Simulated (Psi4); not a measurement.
# BH5O (B(H2O)H3) at HF/aug-cc-pVDZ, part 2 of 2

Psi4 1.11. Earlier steps stand in the parts before.

**3. The doublet cation: the energy at UHF/aug-cc-pVDZ**

Contents of job.in:

```
memory 1600 mb

molecule m {
  1 2
  B      0.067800    -0.111690    -0.668890
  O      0.100820    -0.146640     1.030730
  H     -0.836060    -0.142600     1.252490
  H      0.486320     0.708910     1.244780
  H      1.210120    -0.068530    -0.970290
  H     -0.544260     0.876330    -0.930190
  H     -0.484730    -1.115770    -0.958620
  symmetry c1
  no_reorient
  no_com
}

set basis aug-cc-pVDZ
set reference uhf
set puream true
set e_convergence 1e-09
set d_convergence 1e-08
set scf_type pk
set maxiter 200

E, wfn = energy('hf', return_wfn=True)
oeprop(wfn, 'MAYER_INDICES', 'MULLIKEN_CHARGES', 'DIPOLE', title='HF')
```

On the command line:

```bash
$ psi4 -i job.in -o job.out -n 1
```

job.out:

```text
Psi4 1.11 release

   => Loading Basis Set <=

    Name: AUG-CC-PVDZ
    Role: ORBITAL
    Keyword: BASIS

         ---------------------------------------------------------
                                   SCF
                              UHF Reference
                        1 Threads,   1525 MiB Core
         ---------------------------------------------------------

  ==> Geometry <==

    Molecular point group: c1
    Full point group: C1

    Geometry (in Angstrom), charge = 1, multiplicity = 2:

       Center              X                  Y                   Z               Mass
    ------------   -----------------  -----------------  -----------------  -----------------
         B            0.067800000000    -0.111690000000    -0.668890000000    11.009305360000
         O            0.100820000000    -0.146640000000     1.030730000000    15.994914619570
         H           -0.836060000000    -0.142600000000     1.252490000000     1.007825032230
         H            0.486320000000     0.708910000000     1.244780000000     1.007825032230
         H            1.210120000000    -0.068530000000    -0.970290000000     1.007825032230
         H           -0.544260000000     0.876330000000    -0.930190000000     1.007825032230
         H           -0.484730000000    -1.115770000000    -0.958620000000     1.007825032230

  Running in c1 symmetry.

  Rotational constants: A =      2.72532  B =      0.54785  C =      0.54242 [cm^-1]
  Rotational constants: A =  81703.18063  B =  16424.18052  C =  16261.37588 [MHz]
  Nuclear repulsion =   38.322877331886730

  Charge       = 1
  Multiplicity = 2
  Electrons    = 17
  Nalpha       = 9
  Nbeta        = 8

  ==> Algorithm <==

  SCF Algorithm Type is PK.
  DIIS enabled.
  MOM disabled.
  Fractional occupation disabled.
  Guess Type is SAD.
  Energy threshold   = 1.00e-09
  Density threshold  = 1.00e-08
  Integral threshold = 1.00e-12

  ==> Primary Basis <==

  Basis Set: AUG-CC-PVDZ
    Blend: AUG-CC-PVDZ
    Number of shells: 43
    Number of basis functions: 91
    Number of Cartesian functions: 95
    Spherical Harmonics?: true
    Max angular momentum: 2

  ==> Integral Setup <==

  Using in-core PK algorithm.
   Calculation information:
      Number of atoms:                   7
      Number of AO shells:              43
      Number of primitives:             85
      Number of atomic orbitals:        95
      Number of basis functions:        91

      Integral cutoff                 1.00e-12
      Number of threads:                 1

  Performing in-core PK
  Using 17526782 doubles for integral storage.
  We computed 447931 shell quartets total.
  Whereas there are 447931 unique shell quartets.

  ==> DiskJK: Disk-Based J/K Matrices <==

    J tasked:                  Yes
    K tasked:                  Yes
    wK tasked:                  No
    Memory [MiB]:             1144
    Schwarz Cutoff:          1E-12

  Minimum eigenvalue in the overlap matrix is 8.7438338829E-05.
  Reciprocal condition number of the overlap matrix is 8.5205913915E-06.
    Using symmetric orthogonalization.

  ==> Pre-Iterations <==

  SCF Guess: Superposition of Atomic Densities via on-the-fly atomic UHF (no occupation information).

   -------------------------
    Irrep   Nso     Nmo
   -------------------------
     A         91      91
   -------------------------
    Total      91      91
   -------------------------

  ==> Iterations <==

                        Total Energy        Delta E     RMS |[F,P]|

   @UHF iter SAD:  -101.67689591504009   -1.01677e+02   0.00000e+00
   @UHF iter   1:  -101.97152763767782   -2.94632e-01   3.52219e-03 ADIIS/DIIS
   @UHF iter   2:  -102.03650970365177   -6.49821e-02   1.36947e-03 ADIIS/DIIS
   @UHF iter   3:  -102.04619839338439   -9.68869e-03   6.74253e-04 ADIIS/DIIS
   @UHF iter   4:  -102.04947757817486   -3.27918e-03   2.11016e-04 ADIIS/DIIS
   @UHF iter   5:  -102.05022668612139   -7.49108e-04   9.38982e-05 DIIS
   @UHF iter   6:  -102.05043301594547   -2.06330e-04   3.89479e-05 DIIS
   @UHF iter   7:  -102.05047542392494   -4.24080e-05   1.81069e-05 DIIS
   @UHF iter   8:  -102.05048706212020   -1.16382e-05   8.91379e-06 DIIS
   @UHF iter   9:  -102.05049039768257   -3.33556e-06   3.35032e-06 DIIS
   @UHF iter  10:  -102.05049084473823   -4.47056e-07   1.21617e-06 DIIS
   @UHF iter  11:  -102.05049087838518   -3.36469e-08   5.77857e-07 DIIS
   @UHF iter  12:  -102.05049088679557   -8.41040e-09   2.86059e-07 DIIS
   @UHF iter  13:  -102.05049088981731   -3.02174e-09   1.87032e-07 DIIS
   @UHF iter  14:  -102.05049089151308   -1.69577e-09   1.69510e-07 DIIS
   @UHF iter  15:  -102.05049089356832   -2.05524e-09   1.59132e-07 DIIS
   @UHF iter  16:  -102.05049089739762   -3.82930e-09   1.41877e-07 DIIS
   @UHF iter  17:  -102.05049090708364   -9.68602e-09   7.96836e-08 DIIS
   @UHF iter  18:  -102.05049091039166   -3.30802e-09   2.84800e-08 DIIS
   @UHF iter  19:  -102.05049091057184   -1.80179e-10   8.16007e-09 DIIS
  Energy and wave function converged.

  ==> Post-Iterations <==

   @Spin Contamination Metric:   1.537716188E-02
   @S^2 Expected:                7.500000000E-01
   @S^2 Observed:                7.653771619E-01
   @S   Expected:                5.000000000E-01
   @S   Observed:                5.000000000E-01

    Orbital Energies [Eh]
    ---------------------

    Alpha Occupied:

       1A    -20.923565     2A     -7.909520     3A     -1.706680
       4A     -1.086998     5A     -1.063048     6A     -0.952874
       7A     -0.858103     8A     -0.820309     9A     -0.757108

    Alpha Virtual:

      10A     -0.137542    11A     -0.092782    12A     -0.089864
      13A     -0.070338    14A     -0.052574    15A     -0.045927
      16A     -0.038449    17A     -0.027570    18A     -0.018688
      19A     -0.001386    20A      0.013718    21A      0.019395
      22A      0.043878    23A      0.074139    24A      0.080793
      25A      0.092721    26A      0.103011    27A      0.103405
      28A      0.125673    29A      0.155220    30A      0.162411
      31A      0.177875    32A      0.183822    33A      0.211662
      34A      0.263989    35A      0.282960    36A      0.292527
      37A      0.293303    38A      0.330528    39A      0.347996
      40A      0.352228    41A      0.372298    42A      0.379687
      43A      0.387119    44A      0.413510    45A      0.438894
      46A      0.457458    47A      0.480061    48A      0.486413
      49A      0.555518    50A      0.576662    51A      0.619386
      52A      0.637682    53A      0.700588    54A      0.797008
      55A      0.834025    56A      0.839596    57A      0.893058
      58A      0.955408    59A      1.022940    60A      1.039765
      61A      1.122994    62A      1.166556    63A      1.183981
      64A      1.241518    65A      1.244365    66A      1.407792
      67A      1.470880    68A      1.514555    69A      1.549044
      70A      1.730234    71A      1.792457    72A      1.802807
      73A      1.850057    74A      1.966520    75A      1.986036
      76A      2.058133    77A      2.186272    78A      2.192134
      79A      2.227677    80A      2.314896    81A      2.359641
      82A      2.396362    83A      2.404914    84A      2.450242
      85A      2.609934    86A      2.780578    87A      3.430665
      88A      3.440690    89A      3.485787    90A      3.807305
      91A      4.047803

    Beta Occupied:

       1A    -20.921686     2A     -7.905923     3A     -1.701547
       4A     -1.061754     5A     -1.001261     6A     -0.890492
       7A     -0.813900     8A     -0.723312

    Beta Virtual:

       9A     -0.342728    10A     -0.135393    11A     -0.088904
      12A     -0.087700    13A     -0.066571    14A     -0.050036
      15A     -0.045861    16A     -0.032860    17A     -0.024179
      18A     -0.016428    19A      0.004392    20A      0.016435
      21A      0.025670    22A      0.058090    23A      0.075055
      24A      0.083098    25A      0.096612    26A      0.109627
      27A      0.126042    28A      0.129769    29A      0.165851
      30A      0.177801    31A      0.179962    32A      0.198188
      33A      0.219491    34A      0.270480    35A      0.288447
      36A      0.300051    37A      0.310350    38A      0.334973
      39A      0.352712    40A      0.359628    41A      0.382265
      42A      0.384810    43A      0.395618    44A      0.417833
      45A      0.440740    46A      0.458842    47A      0.482678
      48A      0.488715    49A      0.559505    50A      0.622230
      51A      0.632232    52A      0.642299    53A      0.717463
      54A      0.806188    55A      0.840788    56A      0.849732
      57A      0.932284    58A      0.974451    59A      1.033740
      60A      1.054365    61A      1.141156    62A      1.169102
      63A      1.198764    64A      1.244727    65A      1.260999
      66A      1.422741    67A      1.510204    68A      1.555099
      69A      1.573470    70A      1.736175    71A      1.799674
      72A      1.852220    73A      1.865879    74A      1.972244
      75A      1.993676    76A      2.068335    77A      2.198001
      78A      2.206763    79A      2.270987    80A      2.323386
      81A      2.382688    82A      2.409147    83A      2.416878
      84A      2.461065    85A      2.612716    86A      2.782299
      87A      3.434540    88A      3.443032    89A      3.488822
      90A      3.809555    91A      4.049252

    Final Occupation by Irrep:
              A
    DOCC [     8 ]
    SOCC [     1 ]
    NA   [     9 ]
    NB   [     8 ]

  @UHF Final Energy:  -102.05049091057184

   => Energetics <=

    Nuclear Repulsion Energy =             38.3228773318867297
    One-Electron Energy =                -209.6486553606497978
    Two-Electron Energy =                  69.2752871181912298
    Total Energy =                       -102.0504909105718383

  UHF NO Occupations:
  HONO-2 :    7  A 1.9984648
  HONO-1 :    8  A 1.9940464
  HONO-0 :    9  A 1.0000000
  LUNO+0 :   10  A 0.0059536
  LUNO+1 :   11  A 0.0015352
  LUNO+2 :   12  A 0.0001831
  LUNO+3 :   13  A 0.0000314

Computation Completed

Properties will be evaluated at   0.000000,   0.000000,   0.000000 [a0]

Properties computed using the SCF density matrix

 Multipole Moments:

 ------------------------------------------------------------------------------------
     Multipole            Electronic (a.u.)      Nuclear  (a.u.)        Total (a.u.)
 ------------------------------------------------------------------------------------

 L = 1.  Multiply by 2.5417464519 to convert [e a0] to [Debye]
 Dipole X            :         -2.3486703            1.8461679           -0.5025024
 Dipole Y            :          3.6043196           -2.7840012            0.8203184
 Dipole Z            :         -8.2551754            8.5785251            0.3233497
 Magnitude           :                                                    1.0148822

 ------------------------------------------------------------------------------------

	total time  =          5 seconds =       0.08 minutes

Properties will be evaluated at   0.000000,   0.000000,   0.000000 [a0]

Properties computed using the HF density matrix

 Multipole Moments:

 ------------------------------------------------------------------------------------
     Multipole            Electronic (a.u.)      Nuclear  (a.u.)        Total (a.u.)
 ------------------------------------------------------------------------------------

 L = 1.  Multiply by 2.5417464519 to convert [e a0] to [Debye]
 Dipole X            :         -2.3486703            1.8461679           -0.5025024
 Dipole Y            :          3.6043196           -2.7840012            0.8203184
 Dipole Z            :         -8.2551754            8.5785251            0.3233497
 Magnitude           :                                                    1.0148822

 ------------------------------------------------------------------------------------
  Mulliken Charges: (a.u.)
   Center  Symbol    Alpha    Beta     Spin     Total
       1     B     2.82086  2.44442  0.37644 -0.26528
       2     O     4.20868  4.18421  0.02447 -0.39289
       3     H     0.37419  0.37564 -0.00145  0.25017
       4     H     0.37383  0.37523 -0.00140  0.25094
       5     H     0.36887  0.25174  0.11714  0.37939
       6     H     0.48807  0.10816  0.37990  0.40377
       7     H     0.36550  0.26060  0.10490  0.37390

   Total alpha =  9.00000, Total beta =  8.00000, Total charge =  1.00000

  Mayer Bond Indices:

  Total Bond Index:
  Irrep: 1 Size: 7 x 7

                 1                   2                   3                   4                   5

    1     0.00000000000000    -0.12449151246331    -0.04719532864698    -0.04701615061039     0.80026996058893
    2    -0.12449151246331     0.00000000000000     0.98823751798214     0.98586952693581     0.12855388306620
    3    -0.04719532864698     0.98823751798214     0.00000000000000     0.01065327852685     0.00998571115805
    4    -0.04701615061039     0.98586952693581     0.01065327852685     0.00000000000000     0.01562749120285
    5     0.80026996058893     0.12855388306620     0.00998571115805     0.01562749120285     0.00000000000000
    6     0.61105298134063     0.17595191418240     0.02751757469114     0.02837205689579     0.01403565759920
    7     0.80740710282340     0.12967176950481     0.01656318888415     0.00995976841796     0.02803606445340

                 6                   7

    1     0.61105298134063     0.80740710282340
    2     0.17595191418240     0.12967176950481
    3     0.02751757469114     0.01656318888415
    4     0.02837205689579     0.00995976841796
    5     0.01403565759920     0.02803606445340
    6     0.00000000000000     0.01476514592737
    7     0.01476514592737     0.00000000000000

  Alpha Contribution:
  Irrep: 1 Size: 7 x 7

                 1                   2                   3                   4                   5

    1     0.00000000000000    -0.08609701723357    -0.02550959284755    -0.02553665535220     0.44699773312097
    2    -0.08609701723357     0.00000000000000     0.49449600387738     0.49329922591021     0.06800648476117
    3    -0.02550959284755     0.49449600387738     0.00000000000000     0.00531997413253     0.00632470893290
    4    -0.02553665535220     0.49329922591021     0.00531997413253     0.00000000000000     0.00999278265404
    5     0.44699773312097     0.06800648476117     0.00632470893290     0.00999278265404     0.00000000000000
    6     0.52134555979698     0.08802125674496     0.01105956886026     0.01187344988162     0.01496224670100
    7     0.44534994037411     0.06867282497385     0.01049365848798     0.00618779332840     0.01475446193502

                 6                   7

    1     0.52134555979698     0.44534994037411
    2     0.08802125674496     0.06867282497385
    3     0.01105956886026     0.01049365848798
    4     0.01187344988162     0.00618779332840
    5     0.01496224670100     0.01475446193502
    6     0.00000000000000     0.01508420203833
    7     0.01508420203833     0.00000000000000

  Beta Contribution:
  Irrep: 1 Size: 7 x 7

                 1                   2                   3                   4                   5

    1     0.00000000000000    -0.03839449522974    -0.02168573579943    -0.02147949525819     0.35327222746797
    2    -0.03839449522974     0.00000000000000     0.49374151410475     0.49257030102560     0.06054739830503
    3    -0.02168573579943     0.49374151410475     0.00000000000000     0.00533330439432     0.00366100222515
    4    -0.02147949525819     0.49257030102560     0.00533330439432     0.00000000000000     0.00563470854881
    5     0.35327222746797     0.06054739830503     0.00366100222515     0.00563470854881     0.00000000000000
    6     0.08970742154365     0.08793065743744     0.01645800583087     0.01649860701417    -0.00092658910180
    7     0.36205716244929     0.06099894453096     0.00606953039616     0.00377197508956     0.01328160251837

                 6                   7

    1     0.08970742154365     0.36205716244929
    2     0.08793065743744     0.06099894453096
    3     0.01645800583087     0.00606953039616
    4     0.01649860701417     0.00377197508956
    5    -0.00092658910180     0.01328160251837
    6     0.00000000000000    -0.00031905611096
    7    -0.00031905611096     0.00000000000000

  Atomic Valences:

 #  #
 Irrep: 1
      1:    2.000027053032272
      2:    2.283793099208053
      3:    1.005761942595327
      4:    1.003465971368870
      5:    0.996508768068624
      6:    0.871695330636535
      7:    1.006403040011087

    Psi4 run time: 0:00:04.95
```

Wall time 6.9 s (1 thread of Intel Xeon Platinum 8259CL at 2.50GHz (Skylake/Cascade Lake), shared host); peak memory 0.35 GiB.

**4. Results**

The summary covers parts 1 to 2.

At HF/aug-cc-pVDZ:

```
                                          quantity          value
                        singlet BH5O: total energy  -102.43727 Eh
                       singlet BH5O: dipole moment         4.13 D
                         singlet BH5O: HOMO energy      -11.81 eV
                         singlet BH5O: LUMO energy        0.55 eV
                       singlet BH5O: HOMO–LUMO gap       12.36 eV
            singlet BH5O: largest force on an atom     0.977 eV/Å
                      doublet cation: total energy  -102.05049 Eh
doublet cation: HOMO energy (highest over α and β)      -19.68 eV
 doublet cation: LUMO energy (lowest over α and β)       -9.33 eV
                              doublet cation: ⟨S²⟩          0.765
vertical ionisation energy (to the doublet cation)      10.525 eV
```

**Reading.** The vertical ionisation energy comes to 10.52 eV (1015 kJ/mol). The largest force (singlet BH5O) is 0.98 eV/Å: the shape isn't a stationary point for this species at this level. −ε(HOMO) before ionisation, 11.81 eV, is 1.29 eV above this ionisation energy. Mulliken charges (doublet cation) run from -0.39 on O2 to +0.40 on H6; in a basis this large or diffuse they mean little.
